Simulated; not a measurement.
Related cells compared by their lattice constants.

Cell A: MgBe13 (Fm-3c), 28 atoms in the cell; this is a structure built by hand that this text hasn't matched to a measured one, k-point mesh 8×8×8 on the run's own vectors.
```xyz
28
Lattice="0.0000 5.0440 5.0440 5.0440 0.0000 5.0440 5.0440 5.0440 0.0000" Properties=species:S:1:pos:R:3 pbc="T T T"
Mg     7.5661     7.5661     7.5661
Mg     2.5220     2.5220     2.5220
Be     5.0440     5.0440     5.0440
Be     0.0000     0.0000     0.0000
Be     6.8375     6.1779     5.0440
Be     3.2505     3.9101     5.0440
Be     1.7935     5.0440     6.1779
Be     8.2946     5.0440     3.9101
Be     6.8375     3.9101     5.0440
Be     3.2505     6.1779     5.0440
Be     1.7935     5.0440     3.9101
Be     8.2946     5.0440     6.1779
Be     5.0440     6.8375     6.1779
Be     5.0440     3.2505     3.9101
Be     6.1779     1.7935     5.0440
Be     3.9101     8.2946     5.0440
Be     5.0440     6.8375     3.9101
Be     5.0440     3.2505     6.1779
Be     3.9101     1.7935     5.0440
Be     6.1779     8.2946     5.0440
Be     6.1779     5.0440     6.8375
Be     3.9101     5.0440     3.2505
Be     5.0440     6.1779     1.7935
Be     5.0440     3.9101     8.2946
Be     3.9101     5.0440     6.8375
Be     6.1779     5.0440     3.2505
Be     5.0440     3.9101     1.7935
Be     5.0440     6.1779     8.2946
```

Cell B: CaBe13 (Fm-3c), 28 atoms in the cell; this is a cell from a database of computed structures that this text hasn't matched to a measured one, k-point mesh 8×8×8 on the run's own vectors.
```
Be13Ca
1.0
    0.00000     5.11821     5.11821
    5.11821     0.00000     5.11821
    5.11821     5.11821     0.00000
Ca Be
2 26
Cartesian
  7.67731   7.67731   7.67731
  2.55910   2.55910   2.55910
  5.11821   5.11821   5.11821
  0.00000   0.00000   0.00000
  6.92668   6.26388   5.11821
  3.30974   3.97253   5.11821
  1.80847   5.11821   6.26388
  8.42795   5.11821   3.97253
  6.92668   3.97253   5.11821
  3.30974   6.26388   5.11821
  1.80847   5.11821   3.97253
  8.42795   5.11821   6.26388
  5.11821   6.92668   6.26388
  5.11821   3.30974   3.97253
  6.26388   1.80847   5.11821
  3.97253   8.42795   5.11821
  5.11821   6.92668   3.97253
  5.11821   3.30974   6.26388
  3.97253   1.80847   5.11821
  6.26388   8.42795   5.11821
  6.26388   5.11821   6.92668
  3.97253   5.11821   3.30974
  5.11821   6.26388   1.80847
  5.11821   3.97253   8.42795
  3.97253   5.11821   6.92668
  6.26388   5.11821   3.30974
  5.11821   3.97253   1.80847
  5.11821   6.26388   8.42795
```

Cell C: SrBe13 (Fm-3c), 28 atoms in the cell, a perfect crystal on its own relaxed lattice; this is a structure built by hand that this text hasn't matched to a measured one, k-point mesh 8×8×8 on the run's own vectors.

Computed with an electronic-structure code (plane waves, PAW), the program's default PAW set. Each column's cells are at rest at that level; cells on a host keep its relaxed lattice. Cells are local rest points, mostly with their start's symmetry. Larger cells are relaxed from a start prepared with the learned potential CHGNet, on a coarser mesh till forces fall under 0.03 eV/Å, which some starts already meet. The meshes named are those of the closing points. Distinct lengths of the conventional cell; for sheets those of the run's cell.

Values (Å):

```csv
system,PBE
A,10.088
B,10.236
C,10.392
```

With PBE the first length is lowest for A and highest for C.

The program is a first-principles code.
